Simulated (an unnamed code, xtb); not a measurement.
## Relaxing a trial structure of C2H4FN

The starting geometry of this gas-phase singlet has its atoms placed at random.

```xyz
8

C    -1.3148   -1.2075    1.2084
C     0.6735    0.1898    0.5509
F    -0.2808   -1.0139    0.3137
N    -1.1591    0.0174   -0.5928
H     0.9126   -0.2136   -0.4215
H    -0.5432   -1.0507    2.0090
H    -1.9721    0.7175   -1.0761
H     0.5852    1.2929    1.6370
```

Task: One run relaxed it with r2SCAN-D4/def2-SVP. What is a likely outcome?

Result: It ends as `[H]/[C-]=[NH+]\CF`. Distances that change by over a tenth: N4–H7 (1.18 → 1.03 Å). Contacts that open: C1–F3 (1.38 → 3.37 Å). Contacts that close: C1–N4 (2.18 → 1.31 Å), C2–F3 (1.55 → 1.37 Å), C2–N4 (2.17 → 1.45 Å), C2–H8 (1.55 → 1.10 Å).

The energy falls by 17.80 eV over 23 steps:

| step | E − E(last) (eV) |
| --- | --- |
| 1 | 17.795 |
| 3 | 10.892 |
| 6 | 5.075 |
| 8 | 2.997 |
| 11 | 1.969 |
| 13 | 0.859 |
| 16 | 0.026 |
| 18 | 0.010 |
| 21 | 0.001 |
| 23 | 0.000 |

Final geometry (Å):

```xyz
8

C    -1.9617   -0.2297    1.1422
C     0.3773   -0.0806    0.2604
F     0.9422   -1.2211   -0.2448
N    -1.0704   -0.1600    0.1785
H     0.7452    0.7749   -0.3343
H    -1.3646   -0.1951    2.0912
H    -1.4118   -0.1916   -0.7881
H     0.6454    0.0350    1.3236
```

From the same start GFN2-xTB ends elsewhere, at `F[C@H]1CN1`.

From so rough a start the end depends on the optimiser's path, so another program may land elsewhere. The end wasn't checked by frequencies. Run with the unnamed code, 38 s on 2 threads of Intel(R) Xeon(R) Platinum 8259CL CPU @ 2.50GHz (Skylake/Cascade Lake), on a shared host.
